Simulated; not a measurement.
`CCCCO` + CH₃NH₂ → `CCCNC` + CH₃OH  (substitution at a C–C bond)

Calculated with an electronic-structure code (gas phase, PBE0-D4/def2-TZVP geometries, no zero-point term in ΔE). CCSD(T)/CBS is the MP2 limit (def2-TZVPP, def2-QZVPP) plus CCSD(T) − MP2 in def2-TZVPP, frozen cores. This one scheme is used for every species. DFT in def2-TZVPP. One conformer a species, not always the lowest.

| species | ωB97M-V energy (Eh) |
| --- | --- |
| `CCCCO` | -233.63772 |
| CH₃NH₂ | -95.84061 |
| `CCCNC` | -213.74819 |
| CH₃OH | -115.71773 |

**Question.** Work out ΔE.

**Answer.** ΔE = (-213.74819) + (-115.71773) − (-233.63772) − (-95.84061) = 0.01241 Eh = +0.34 eV. CCSD(T)/CBS gives +0.35 eV.

Largest T1 diagnostic among the species: 0.009.

Leaving LDA and LC-ωPBE aside and taking each functional with its dispersion term where it has one, the values, not all of them listed here, spread over 0.08 eV, from BLYP-D4 to PBE-QIDH. LDA lies −0.04 eV from PBE without D4. At CCSD(T), def2-SVP lies −0.08 eV from the extrapolated value and def2-TZVPP −0.01 eV.

Wall times of runs on species here: CCSD(T)/def2-TZVPP single point (4 runs), 6.5 s to 16 min each. They ran on 2 to 4 threads of Arm Neoverse V1 or Intel Xeon Platinum 8581C (where recorded). Some shared hosts; development build.
